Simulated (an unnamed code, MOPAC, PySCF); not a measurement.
One group Y is varied and pulled off as a radical: Y-Sb(OH)2. Gas-phase values, no solvent. Each species was relaxed from one start; no search for lower structures was made at this level. In the def2 sets, heavy atoms carry core potentials. Strings in code marks are SMILES.

Quantity: electronic energy of homolysis of the metal–ligand bond (relaxed doublet parts, no counterpoise, zero-point or spin–orbit term), in kJ/mol. HF references are unrestricted for open shells and restricted for singlets. Semi-empirical values (MOPAC) are differences of heats of formation.

Level 1: frozen-core CCSD(T)/def2-TZVPP // B3LYP-D3(BJ)/def2-SVP (unnamed code)
Level 2: PBE-D3(BJ)/def2-TZVP // B3LYP-D3(BJ)/def2-SVP (unnamed code)
Level 3: HF/6-31G* (LANL2DZ on Sb) // B3LYP-D3(BJ)/def2-SVP (PySCF)
Level 4: PM3 // B3LYP-D3(BJ)/def2-SVP (MOPAC)

| species | level 1 | level 2 | level 3 | level 4 |
|---|---|---|---|---|
| ethyl: `[Sb]([OH])([CH2]C)[OH]` | 259.9 | 251.6 | 149.4 | 164.7 |
| cyclopentyl: `[OH][Sb]([OH])[CH]1CCCC1` | [?] | 227.9 | 117.8 | [?] |
| isopropyl: `C[CH](C)[Sb]([OH])[OH]` | 252.8 | 236.8 | [?] | 141.9 |
| methyl: `[CH3][Sb]([OH])[OH]` (O–Sb–O–H torsion -90°, O–Sb–O–H torsion -51°) | [?] | 272.4 | [?] | 195.1 |
| 2,2,2-trifluoroethyl: `[OH][Sb]([OH])[CH2]C(F)(F)F` | 269.6 | 264.0 | 160.0 | 174.0 |

Fill in the missing entries.


- cyclopentyl: `[OH][Sb]([OH])[CH]1CCCC1`, level 1: 245.9
- cyclopentyl: `[OH][Sb]([OH])[CH]1CCCC1`, level 4: 118.3
- isopropyl: `C[CH](C)[Sb]([OH])[OH]`, level 3: 135.5
- methyl: `[CH3][Sb]([OH])[OH]` (O–Sb–O–H torsion -90°, O–Sb–O–H torsion -51°), level 1: 272.6
- methyl: `[CH3][Sb]([OH])[OH]` (O–Sb–O–H torsion -90°, O–Sb–O–H torsion -51°), level 3: 166.5
